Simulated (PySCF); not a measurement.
**Basis-set dependence of population analyses: `NC[C@@H](N)CF`**

Compound: C3H9FN2.
Numbering: `[NH2:1][CH2:2][C@@H:3]([NH2:4])[CH2:5][F:6]` (hydrogens: H7, H8 on N1; H9, H10 on C2; H11 on C3; H12, H13 on N4; H14, H15 on C5)

Cartesian coordinates in Å at the PBE0-D3(BJ)/def2-SVP level; atoms count from 1:
```
atom  x, y, z in Å
N1     1.6784    1.0706   -0.3606
C2     0.8344   -0.0933   -0.5423
C3    -0.2868   -0.0943    0.5037
N4    -1.0471    1.1370    0.5373
C5    -1.2224   -1.2650    0.3114
F6    -1.8338   -1.1770   -0.9243
H7     2.2813    1.2198   -1.1649
H8     2.2893    0.9505    0.4453
H9     0.3632   -0.0368   -1.5372
H10    1.3744   -1.0641   -0.5035
H11    0.1825   -0.2414    1.4980
H12   -1.6214    1.1741   -0.3057
H13   -0.3788    1.9034    0.4439
H14   -0.6801   -2.2245    0.3598
H15   -2.0079   -1.2471    1.0837
```

PBE0 throughout (PySCF), one geometry, spherical d and f functions. Isolated species at its PBE0-D3(BJ)/def2-SVP geometry (one conformer only). Atoms taken as equivalent share a column and are averaged. The first 7 of 13 kinds of atom are listed.

Mulliken charges (e):

| basis | functions | N1 | C2 | C3 | N4 | C5 | F6 | H7/H8 |
| --- | --- | --- | --- | --- | --- | --- | --- | --- |
| STO-3G | 39 | -0.421 | -0.078 | +0.005 | -0.416 | -0.042 | -0.120 | +0.174 |
| 6-31G | 72 | -0.731 | -0.199 | -0.096 | -0.694 | +0.020 | -0.352 | +0.303 |
| 6-31G* | 102 | -0.777 | -0.201 | -0.065 | -0.759 | +0.035 | -0.348 | +0.328 |
| def2-SVP | 129 | -0.266 | +0.060 | -0.116 | -0.237 | +0.279 | -0.289 | +0.112 |
| 6-311+G(2d,p) | 216 | -0.536 | -0.283 | +0.108 | -0.487 | -0.156 | -0.272 | +0.235 |
| def2-TZVP | 240 | -0.521 | -0.172 | +0.060 | -0.505 | -0.010 | -0.241 | +0.225 |

IAO charges (e):

```csv
basis,functions,N1,C2,C3,N4,C5,F6,H7/H8
STO-3G,39,-0.449,-0.199,-0.078,-0.437,-0.098,-0.148,+0.197
6-31G,72,-0.572,-0.193,-0.028,-0.580,+0.001,-0.315,+0.249
6-31G*,102,-0.570,-0.165,-0.012,-0.578,+0.039,-0.323,+0.244
def2-SVP,129,-0.559,-0.159,-0.009,-0.569,+0.044,-0.327,+0.240
"6-311+G(2d,p)",216,-0.596,-0.170,-0.011,-0.608,+0.035,-0.340,+0.256
def2-TZVP,240,-0.592,-0.169,-0.011,-0.604,+0.039,-0.339,+0.254
```

**Question.** Which scheme is steadiest as the basis changes?

**Answer.** Largest range over the bases for any column: IAO 0.19 e, Mulliken 0.52 e. IAO charges move least and Mulliken charges most, counted in e. Without the minimal STO-3G basis the ranges are IAO 0.04, Mulliken 0.52 e.

**Question.** How much do the charges still move between the two largest bases, 6-311+G(2d,p) and def2-TZVP?

**Answer.** At most, over all atoms: Mulliken 0.146 e, IAO 0.004 e.

**Question.** What do the same runs give for the total energy, the frontier levels and the dipole moment?

**Answer.** 
| basis | energy (Eh) | HOMO (eV) | LUMO (eV) | μ (D) |
| --- | --- | --- | --- | --- |
| STO-3G | -324.3977 | -3.69 | 8.82 | 2.58 |
| 6-31G | -328.6017 | -6.25 | 2.21 | 3.34 |
| 6-31G* | -328.6885 | -6.46 | 2.39 | 2.80 |
| def2-SVP | -328.4620 | -6.55 | 1.60 | 2.75 |
| 6-311+G(2d,p) | -328.8136 | -6.91 | 0.08 | 2.81 |
| def2-TZVP | -328.8387 | -6.83 | 0.88 | 2.76 |

The dipole is fixed by the density alone, so its range of 0.76 D shows that the density itself changes with the basis, not only its division among atoms.

Wall time of the runs with 15 atoms in the input: PBE0/STO-3G NMR shielding, 3.4 s; PBE0/6-31G NMR shielding, 6.6 s; PBE0/6-31G* NMR shielding, 9.5 s; PBE0/def2-SVP NMR shielding, 12 s; PBE0/6-311+G(2d,p) NMR shielding, 26 s; PBE0/def2-TZVP NMR shielding, 30 s. They ran on one thread (processor not recorded). The times give a sense of scale, and aren't a controlled comparison.
